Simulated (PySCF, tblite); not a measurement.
# CH3NO: deprotonation

What do calculations give for the deprotonation of CH3NO (`NC=O`)?

Computed with tblite 0.8.0 and PySCF 2.14.0 and routines of our own; the level stands in each step. Atoms count from 0.

## 1. The system as given

6 atoms, charge 0, multiplicity 1; geometry from: start built from the parent or by distance geometry.

## 2. Geometry optimisation with GFN2-xTB

The job: settings as JSON, then the geometry in Å.

```
{"job": {"kind": "relax", "xc": "GFN2-xTB", "basis": "xTB"}, "charge": 0, "multiplicity": 1}
N     -0.721900    -0.057700    -0.009900
C      0.682000     0.082300    -0.004400
O      1.453300    -0.829400    -0.448500
H     -1.180200    -0.870100     0.426300
H     -1.286800     0.696100    -0.463500
H      1.059800     0.982700     0.456900
```

On the command line:

```sh
> OMP_NUM_THREADS=1 python redox_run.py task.json out
```

One launch serves the whole session: the jobs run in the order shown.

The log of the run:

```text
step      E/eV     max force
  0    -288.70791    4.820
  1    -288.86425    5.576
  2    -289.02299    1.061
  3    -289.05811    0.703
  4    -289.14712    1.033
  5    -289.24869    1.541
  6    -289.43557    2.608
  7    -289.53049    1.423
  8    -289.55154    1.469
  9    -289.58182    0.450
 10    -289.59196    0.387
 11    -289.60956    0.337
 12    -289.61308    0.281
 13    -289.62724    0.384
 14    -289.63561    0.437
 15    -289.64224    0.189
 16    -289.64351    0.118
 17    -289.64413    0.095
 18    -289.64456    0.069
 19    -289.64498    0.060
 20    -289.64516    0.038
 21    -289.64525    0.030
 22    -289.64531    0.021
 23    -289.64534    0.009
```

Step by step:

```csv
step,energy from step 0 (eV),largest force (eV/Å)
0,0.0000,4.8202
1,-0.1563,5.5763
2,-0.3151,1.0615
3,-0.3502,0.7031
4,-0.4392,1.0325
5,-0.5408,1.5406
6,-0.7277,2.6077
7,-0.8226,1.4233
8,-0.8436,1.4692
9,-0.8739,0.4499
10,-0.8840,0.3870
11,-0.9016,0.3374
12,-0.9052,0.2808
13,-0.9193,0.3836
14,-0.9277,0.4369
15,-0.9343,0.1886
16,-0.9356,0.1182
17,-0.9362,0.0954
18,-0.9366,0.0685
19,-0.9371,0.0596
20,-0.9372,0.0383
21,-0.9373,0.0301
22,-0.9374,0.0208
23,-0.9374,0.0092
```

Close pairs (by a distance rule), those that changed most:

```
 bond  before (Å)  after (Å)  change (Å)
C1–O2       1.274      1.201      -0.073
N0–C1       1.411      1.347      -0.064
N0–H4       1.046      1.004      -0.042
C1–H5       1.080      1.106      +0.026
N0–H3       1.030      1.008      -0.022
```

The final coordinates are the input of the step that follows.

## 3. Vibrational analysis with GFN2-xTB

The job: settings as JSON, then the geometry in Å.

```
{"job": {"kind": "ir", "xc": "GFN2-xTB", "basis": "xTB"}, "charge": 0, "multiplicity": 1}
N     -0.683894    -0.038816    -0.003738
C      0.660418     0.038831    -0.008938
O      1.400822    -0.905617    -0.064558
H     -1.115716    -0.948059    -0.050645
H     -1.272164     0.773216     0.040618
H      1.016779     1.084426     0.044112
```

The log of the run:

```text
mode    cm-1     km/mol
  1     321.7    240.99
  2     533.5     11.60
  3     608.1     56.61
  4     957.2      0.13
  5    1019.6     21.19
  6    1242.7     98.92
  7    1361.3      1.76
  8    1463.0     76.60
  9    1795.2    576.62
 10    2778.3    147.69
 11    3459.8     12.08
 12    3543.8      8.18
ZPE 114.149  H(298)-E 126.316  G(298)-E 50.083 kJ/mol  S 255.69 J/(mol K)
```

The strongest bands and the atoms that carry them (share of the mass-weighted mode):

```
cm⁻¹  km/mol                               atoms
 322   241.0           H4 66 %, N0 18 %, H3 16 %
 608    56.6           H3 53 %, H4 21 %, C1 15 %
1020    21.2  H4 38 %, N0 27 %, H3 18 %, O2 12 %
1243    98.9           C1 43 %, N0 26 %, H3 19 %
1463    76.6           H4 33 %, H3 31 %, N0 17 %
1795   576.6                    C1 62 %, O2 34 %
2778   147.7                             H5 94 %
3460    12.1                    H3 72 %, H4 25 %
```

## 4. Optimising the geometry at PBE0-D3(BJ)/def2-SVP

Settings changed since step 3:

```diff
@@ -1,2 +1,2 @@
-{"job": {"kind": "ir", "xc": "GFN2-xTB", "basis": "xTB"}, "charge": 0, "multiplicity": 1}
+{"job": {"xc": "PBE0", "basis": "def2-SVP", "d3": "d3bj", "grid": 1, "kind": "geom"}, "charge": 0, "multiplicity": 1}
 N     -0.683894    -0.038816    -0.003738
```

The log of the run:

```text
step   0  E = -169.58146838  max force = 0.008154
step   1  E = -169.58177630  max force = 0.001584
step   2  E = -169.58178260  max force = 0.000291
optimisation converged
```

It took 3.7 s on 1 thread of Intel Xeon at 2.70GHz, shared host.

The steps of the relaxation:

```
step  energy from step 0 (eV)  largest force component (eV/Å)
   0                   0.0000                          0.4193
   1                  -0.0084                          0.0815
   2                  -0.0086                          0.0150
```

Close pairs (by a distance rule), those that changed most:

```csv
bond,before (Å),after (Å),change (Å)
C1–H5,1.106,1.119,+0.013
N0–C1,1.347,1.355,+0.008
N0–H4,1.004,1.010,+0.006
N0–H3,1.008,1.013,+0.005
C1–O2,1.201,1.206,+0.005
```

The final coordinates are the input of the step that follows.

```
                         at the end point                  value
  point group (found at 0.08 Å tolerance)                     Cs
rotational constants (GHz, main isotopes)  73.915, 11.389, 9.868
                        dipole moment (D)                   3.88
```

## 5. Harmonic vibrations (CH3NO): PBE0-D3(BJ)/def2-SVP

The job: settings as JSON, then the geometry in Å.

```
{"job": {"xc": "PBE0", "basis": "def2-SVP", "d3": "d3bj", "grid": 2, "kind": "hessian"}, "charge": 0, "multiplicity": 1}
N     -0.689609    -0.054867    -0.006355
C      0.661551     0.043853    -0.007034
O      1.428572    -0.885753    -0.059563
H     -1.118446    -0.971224    -0.053862
H     -1.278702     0.763998     0.038837
H      1.002513     1.108243     0.047939
```

The log of the run:

```text
coarse grid: 5096 points
cycle   1  E = -169.4254802360  dE =  4.530e-01  |g| = 7.913e-01  |ddm| = 2.451e+00
cycle   2  E = -168.8687637729  dE =  5.567e-01  |g| = 1.807e+00  |ddm| = 2.981e+00
cycle   3  E = -169.5529144292  dE = -6.842e-01  |g| = 1.466e-01  |ddm| = 2.364e+00
cycle   4  E = -169.5560490756  dE = -3.135e-03  |g| = 9.034e-02  |ddm| = 1.684e-01
cycle   5  E = -169.5577130586  dE = -1.664e-03  |g| = 1.169e-02  |ddm| = 6.278e-02
cycle   6  E = -169.5577430020  dE = -2.994e-05  |g| = 4.006e-03  |ddm| = 1.191e-02
cycle   7  E = -169.5577467082  dE = -3.706e-06  |g| = 8.389e-04  |ddm| = 4.994e-03
final grid: 49528 points
cycle   8  E = -169.5817691998  dE =  4.081e-06  |g| = 1.094e-02  |ddm| = 1.454e-02
cycle   9  E = -169.5816952462  dE =  7.395e-05  |g| = 2.216e-02  |ddm| = 2.483e-02
cycle  10  E = -169.5817927624  dE = -9.752e-05  |g| = 1.026e-03  |ddm| = 1.798e-02
cycle  11  E = -169.5817929863  dE = -2.239e-07  |g| = 1.182e-04  |ddm| = 1.044e-03
cycle  12  E = -169.5817929888  dE = -2.489e-09  |g| = 7.471e-05  |ddm| = 1.493e-04
cycle  13  E = -169.5817929900  dE = -1.189e-09  |g| = 1.179e-05  |ddm| = 5.719e-05
cycle  14  E = -169.5817929900  dE = -3.064e-11  |g| = 1.690e-06  |ddm| = 1.503e-05
converged SCF energy = -169.5817929900

mode    cm-1
  1     282.7
  2     571.8
  3     660.5
  4    1057.3
  5    1059.4
  6    1290.4
  7    1424.9
  8    1589.0
  9    1891.8
 10    2951.0
 11    3616.4
 12    3764.0
ZPE 120.579  H(298)-E 132.672  G(298)-E 56.409 kJ/mol  S 255.79 J/(mol K)
```

It took 37 s on 1 thread of Intel Xeon at 2.70GHz, shared host; peak memory 0.77 GiB.

Zero-point energy 120.58 kJ/mol (xTB gave 114.15).

## 6. Single point (CH3NO): wB97X-D3(BJ)/ma-def2-TZVP

Geometry: PBE0-D3(BJ)/def2-SVP.

The job: settings as JSON, then the geometry in Å.

```
{"job": {"kind": "sp", "xc": "wB97X", "basis": "ma-def2-TZVP", "d3": "d3bj", "grid": 2}, "charge": 0, "multiplicity": 1}
N     -0.689609    -0.054867    -0.006355
C      0.661551     0.043853    -0.007034
O      1.428572    -0.885753    -0.059563
H     -1.118446    -0.971224    -0.053862
H     -1.278702     0.763998     0.038837
H      1.002513     1.108243     0.047939
```

The log of the run:

```text
coarse grid: 5096 points
cycle   1  E = -169.8752058791  dE =  4.961e-01  |g| = 8.335e-01  |ddm| = 1.700e+00
cycle   2  E = -169.7404305475  dE =  1.348e-01  |g| = 1.258e+00  |ddm| = 1.530e+00
cycle   3  E = -170.0175234549  dE = -2.771e-01  |g| = 6.495e-02  |ddm| = 9.326e-01
cycle   4  E = -170.0182173842  dE = -6.939e-04  |g| = 4.109e-02  |ddm| = 5.812e-02
cycle   5  E = -170.0185653080  dE = -3.479e-04  |g| = 6.898e-03  |ddm| = 2.853e-02
cycle   6  E = -170.0185913270  dE = -2.602e-05  |g| = 2.169e-03  |ddm| = 1.425e-02
cycle   7  E = -170.0185952662  dE = -3.939e-06  |g| = 6.304e-04  |ddm| = 7.681e-03
final grid: 49528 points
cycle   8  E = -170.0133667825  dE = -2.230e-05  |g| = 4.575e-03  |ddm| = 2.261e-02
cycle   9  E = -170.0133644078  dE =  2.375e-06  |g| = 6.079e-03  |ddm| = 4.583e-03
cycle  10  E = -170.0133705154  dE = -6.108e-06  |g| = 2.667e-04  |ddm| = 3.190e-03
cycle  11  E = -170.0133705472  dE = -3.181e-08  |g| = 1.488e-04  |ddm| = 4.274e-04
cycle  12  E = -170.0133705534  dE = -6.216e-09  |g| = 5.226e-05  |ddm| = 1.768e-04
converged SCF energy = -170.0133705534
```

Run time: 5.3 s. Hardware: 1 thread of Intel Xeon at 2.70GHz, shared host.

## 7. Relaxing the molecule with GFN2-xTB

This step treats CH₂NO−, `N=C[O-]`.

The job: settings as JSON, then the geometry in Å.

```
{"job": {"kind": "relax", "xc": "GFN2-xTB", "basis": "xTB"}, "charge": -1, "multiplicity": 1}
N     -0.673400    -0.061000    -0.011600
C      0.650800     0.052500    -0.030000
O      1.446000    -0.893400    -0.056400
H     -1.281200     0.778600     0.018200
H      0.999300     1.104400     0.059300
```

The log of the run:

```text
step      E/eV     max force
  0    -280.68571    3.178
  1    -280.77142    1.879
  2    -280.83684    0.875
  3    -280.86240    0.260
  4    -280.86481    0.226
  5    -280.86696    0.219
  6    -280.86956    0.153
  7    -280.87109    0.155
  8    -280.87181    0.082
  9    -280.87205    0.026
 10    -280.87210    0.011
 11    -280.87211    0.005
```

Relaxation path:

```csv
step,energy from step 0 (eV),largest force (eV/Å)
0,0.0000,3.1784
1,-0.0857,1.8790
2,-0.1511,0.8753
3,-0.1767,0.2601
4,-0.1791,0.2260
5,-0.1813,0.2185
6,-0.1839,0.1528
7,-0.1854,0.1546
8,-0.1861,0.0816
9,-0.1863,0.0261
10,-0.1864,0.0114
11,-0.1864,0.0055
```

Distances of close pairs at the start and the end, largest changes first:

```
 bond  before (Å)  after (Å)  change (Å)
C1–H4       1.112      1.181      +0.069
N0–C1       1.329      1.292      -0.037
N0–H3       1.037      1.024      -0.013
C1–O2       1.236      1.238      +0.002
```

The next job starts from the end point, and lists it.

## 8. Infrared spectrum with GFN2-xTB

The job: settings as JSON, then the geometry in Å.

```
{"job": {"kind": "ir", "xc": "GFN2-xTB", "basis": "xTB"}, "charge": -1, "multiplicity": 1}
N     -0.702081    -0.109705    -0.025599
C      0.582879     0.027717    -0.012000
O      1.444943    -0.859750    -0.059044
H     -1.184544     0.792522     0.023069
H      1.000373     1.130395     0.053028
```

The log of the run:

```text
mode    cm-1     km/mol
  1     626.4     24.43
  2     703.9      7.34
  3     935.7     82.17
  4    1214.9     75.12
  5    1304.7    456.75
  6    1439.5      5.91
  7    1769.9    754.51
  8    1979.0    809.11
  9    3233.6    180.09
ZPE 78.999  H(298)-E 89.806  G(298)-E 16.169 kJ/mol  S 246.98 J/(mol K)
```

The strongest bands and the atoms that carry them (share of the mass-weighted mode):

```
cm⁻¹  km/mol                      atoms
 626    24.4  C1 31 %, O2 30 %, N0 28 %
 704     7.3           H3 81 %, C1 11 %
 936    82.2           H4 53 %, C1 34 %
1215    75.1  H3 53 %, O2 23 %, N0 14 %
1305   456.8  C1 33 %, H3 28 %, N0 28 %
1770   754.5  C1 67 %, N0 13 %, O2 13 %
1979   809.1                    H4 91 %
3234   180.1                    H3 93 %
```

## 9. Geometry optimisation at PBE0-D3(BJ)/def2-SVP

This step treats CH2NO−, `N=C[O-]`.

The job: settings as JSON, then the geometry in Å.

```
{"job": {"xc": "PBE0", "basis": "def2-SVP", "d3": "d3bj", "grid": 1, "kind": "geom"}, "charge": -1, "multiplicity": 1}
N     -0.702081    -0.109705    -0.025599
C      0.582879     0.027717    -0.012000
O      1.444943    -0.859750    -0.059044
H     -1.184544     0.792522     0.023069
H      1.000373     1.130395     0.053028
```

The log of the run:

```text
step   0  E = -168.96394297  max force = 0.030219
step   1  E = -168.96543659  max force = 0.009822
step   2  E = -168.96560073  max force = 0.002968
step   3  E = -168.96563963  max force = 0.002502
step   4  E = -168.96566067  max force = 0.001563
step   5  E = -168.96566593  max force = 0.000207
optimisation converged
```

It took 8.4 s on 1 thread of Intel Xeon at 2.70GHz, shared host.

Relaxation path:

| step | energy from step 0 (eV) | largest force component (eV/Å) |
| --- | --- | --- |
| 0 | 0.0000 | 1.5539 |
| 1 | -0.0406 | 0.5051 |
| 2 | -0.0451 | 0.1526 |
| 3 | -0.0462 | 0.1287 |
| 4 | -0.0467 | 0.0804 |
| 5 | -0.0469 | 0.0106 |

Distances of close pairs at the start and the end, largest changes first:

```csv
bond,before (Å),after (Å),change (Å)
N0–C1,1.292,1.317,+0.024
C1–H4,1.181,1.162,-0.019
C1–O2,1.238,1.243,+0.005
N0–H3,1.024,1.026,+0.002
```

The final coordinates are the input of the step that follows.

```
                         at the end point                   value
  point group (found at 0.08 Å tolerance)                      Cs
rotational constants (GHz, main isotopes)  95.974, 11.626, 10.370
```

## 10. Harmonic vibrations (CH₂NO−, N=C[O-], multiplicity 1): PBE0-D3(BJ)/def2-SVP

The job: settings as JSON, then the geometry in Å.

```
{"job": {"xc": "PBE0", "basis": "def2-SVP", "d3": "d3bj", "grid": 2, "kind": "hessian"}, "charge": -1, "multiplicity": 1}
N     -0.735900    -0.119880    -0.013385
C      0.573673     0.017720    -0.003827
O      1.454497    -0.859992    -0.004824
H     -1.114402     0.834018    -0.008802
H      0.960037     1.113508     0.007422
```

The log of the run:

```text
coarse grid: 4480 points
cycle   1  E = -168.7763510719  dE =  3.573e-01  |g| = 8.835e-01  |ddm| = 2.370e+00
cycle   2  E = -168.2477630809  dE =  5.286e-01  |g| = 1.798e+00  |ddm| = 4.371e+00
cycle   3  E = -168.9138405167  dE = -6.661e-01  |g| = 3.351e-01  |ddm| = 3.669e+00
cycle   4  E = -168.9365329902  dE = -2.269e-02  |g| = 1.350e-01  |ddm| = 4.579e-01
cycle   5  E = -168.9404039360  dE = -3.871e-03  |g| = 2.290e-02  |ddm| = 1.194e-01
cycle   6  E = -168.9405201796  dE = -1.162e-04  |g| = 7.185e-03  |ddm| = 2.698e-02
cycle   7  E = -168.9405339350  dE = -1.376e-05  |g| = 6.849e-04  |ddm| = 1.116e-02
cycle   8  E = -168.9405340527  dE = -1.177e-07  |g| = 1.019e-04  |ddm| = 1.333e-03
final grid: 44152 points
cycle   9  E = -168.9656303600  dE =  1.919e-06  |g| = 8.648e-03  |ddm| = 1.411e-02
cycle  10  E = -168.9655788349  dE =  5.153e-05  |g| = 1.791e-02  |ddm| = 2.365e-02
cycle  11  E = -168.9656453951  dE = -6.656e-05  |g| = 9.595e-04  |ddm| = 1.750e-02
cycle  12  E = -168.9656456326  dE = -2.375e-07  |g| = 1.115e-04  |ddm| = 1.198e-03
cycle  13  E = -168.9656456342  dE = -1.584e-09  |g| = 7.172e-05  |ddm| = 1.668e-04
cycle  14  E = -168.9656456352  dE = -1.045e-09  |g| = 1.585e-05  |ddm| = 8.429e-05
cycle  15  E = -168.9656456353  dE = -6.159e-11  |g| = 9.976e-07  |ddm| = 2.298e-05
converged SCF energy = -168.9656456353

mode    cm-1
  1     705.8
  2     749.4
  3    1034.4
  4    1181.3
  5    1391.4
  6    1403.4
  7    1801.5
  8    2451.2
  9    3431.0
ZPE 84.632  H(298)-E 95.261  G(298)-E 21.819 kJ/mol  S 246.33 J/(mol K)
```

Wall time 22 s (1 thread of Intel Xeon at 2.70GHz, shared host); peak memory 0.67 GiB.

Zero-point energy 84.63 kJ/mol (xTB gave 79.00).

## 11. Single point (CH2NO−, N=C[O-], multiplicity 1): wB97X-D3(BJ)/ma-def2-TZVP

Geometry: PBE0-D3(BJ)/def2-SVP.

The job: settings as JSON, then the geometry in Å.

```
{"job": {"kind": "sp", "xc": "wB97X", "basis": "ma-def2-TZVP", "d3": "d3bj", "grid": 2}, "charge": -1, "multiplicity": 1}
N     -0.735900    -0.119880    -0.013385
C      0.573673     0.017720    -0.003827
O      1.454497    -0.859992    -0.004824
H     -1.114402     0.834018    -0.008802
H      0.960037     1.113508     0.007422
```

The log of the run:

```text
coarse grid: 4480 points
cycle   1  E = -169.2494274561  dE =  3.261e-01  |g| = 9.063e-01  |ddm| = 1.648e+00
cycle   2  E = -169.1494970963  dE =  9.993e-02  |g| = 1.236e+00  |ddm| = 3.286e+00
cycle   3  E = -169.4189385086  dE = -2.694e-01  |g| = 1.245e-01  |ddm| = 2.543e+00
cycle   4  E = -169.4214151834  dE = -2.477e-03  |g| = 5.992e-02  |ddm| = 1.300e-01
cycle   5  E = -169.4221723265  dE = -7.571e-04  |g| = 7.192e-03  |ddm| = 8.776e-02
cycle   6  E = -169.4221995128  dE = -2.719e-05  |g| = 1.994e-03  |ddm| = 3.439e-02
cycle   7  E = -169.4222025634  dE = -3.051e-06  |g| = 9.709e-04  |ddm| = 9.962e-03
final grid: 44152 points
cycle   8  E = -169.4177174530  dE = -1.777e-05  |g| = 3.910e-03  |ddm| = 1.880e-02
cycle   9  E = -169.4177156899  dE =  1.763e-06  |g| = 5.117e-03  |ddm| = 4.520e-03
cycle  10  E = -169.4177200868  dE = -4.397e-06  |g| = 3.059e-04  |ddm| = 3.458e-03
cycle  11  E = -169.4177201218  dE = -3.505e-08  |g| = 1.768e-04  |ddm| = 5.237e-04
cycle  12  E = -169.4177201311  dE = -9.268e-09  |g| = 4.537e-05  |ddm| = 2.740e-04
converged SCF energy = -169.4177201311
```

Run time: 4.4 s. Hardware: 1 thread of Intel Xeon at 2.70GHz, shared host.

## 12. Single point (CH3NO): wB97X-D3(BJ)/ma-def2-TZVP in chloroform

Geometry: PBE0-D3(BJ)/def2-SVP.

The job: settings as JSON, then the geometry in Å.

```
{"job": {"kind": "sp", "xc": "wB97X", "basis": "ma-def2-TZVP", "d3": "d3bj", "grid": 2, "solvent": "chloroform"}, "charge": 0, "multiplicity": 1}
N     -0.689609    -0.054867    -0.006355
C      0.661551     0.043853    -0.007034
O      1.428572    -0.885753    -0.059563
H     -1.118446    -0.971224    -0.053862
H     -1.278702     0.763998     0.038837
H      1.002513     1.108243     0.047939
```

The log of the run:

```text
final grid: 49528 points
cycle   1  E = -170.0240544266  dE = -1.171e-03  |g| = 3.774e-02  |ddm| = 1.851e-01
cycle   2  E = -170.0240299116  dE =  2.451e-05  |g| = 4.559e-02  |ddm| = 4.695e-02
cycle   3  E = -170.0243771629  dE = -3.473e-04  |g| = 3.996e-03  |ddm| = 2.367e-02
cycle   4  E = -170.0243883101  dE = -1.115e-05  |g| = 1.315e-03  |ddm| = 1.165e-02
cycle   5  E = -170.0243892552  dE = -9.451e-07  |g| = 4.307e-04  |ddm| = 2.368e-03
cycle   6  E = -170.0243893572  dE = -1.020e-07  |g| = 1.133e-04  |ddm| = 9.352e-04
cycle   7  E = -170.0243893680  dE = -1.080e-08  |g| = 5.219e-05  |ddm| = 5.214e-04
cycle   8  E = -170.0243893688  dE = -7.959e-10  |g| = 1.116e-05  |ddm| = 9.028e-05
converged SCF energy = -170.0243893688
```

Wall time 5.8 s (1 thread of Intel Xeon at 2.70GHz, shared host).

## 13. Single point (CH₂NO−, N=C[O-], multiplicity 1): wB97X-D3(BJ)/ma-def2-TZVP in chloroform

Geometry: PBE0-D3(BJ)/def2-SVP.

The job: settings as JSON, then the geometry in Å.

```
{"job": {"kind": "sp", "xc": "wB97X", "basis": "ma-def2-TZVP", "d3": "d3bj", "grid": 2, "solvent": "chloroform"}, "charge": -1, "multiplicity": 1}
N     -0.735900    -0.119880    -0.013385
C      0.573673     0.017720    -0.003827
O      1.454497    -0.859992    -0.004824
H     -1.114402     0.834018    -0.008802
H      0.960037     1.113508     0.007422
```

The log of the run:

```text
final grid: 44152 points
cycle   1  E = -169.5038321494  dE = -1.843e-03  |g| = 3.337e-02  |ddm| = 3.297e-01
cycle   2  E = -169.5040057660  dE = -1.736e-04  |g| = 3.022e-02  |ddm| = 8.519e-02
cycle   3  E = -169.5041709932  dE = -1.652e-04  |g| = 5.130e-03  |ddm| = 2.643e-02
cycle   4  E = -169.5041837003  dE = -1.271e-05  |g| = 2.878e-03  |ddm| = 1.896e-02
cycle   5  E = -169.5041868960  dE = -3.196e-06  |g| = 1.001e-03  |ddm| = 9.028e-03
cycle   6  E = -169.5041872347  dE = -3.388e-07  |g| = 3.016e-04  |ddm| = 1.732e-03
cycle   7  E = -169.5041872870  dE = -5.233e-08  |g| = 9.080e-05  |ddm| = 7.635e-04
cycle   8  E = -169.5041872949  dE = -7.853e-09  |g| = 1.241e-05  |ddm| = 4.499e-04
converged SCF energy = -169.5041872949
```

Run time: 5.2 s. Hardware: 1 thread of Intel Xeon at 2.70GHz, shared host.

(Part 1 of 3 ends here.)
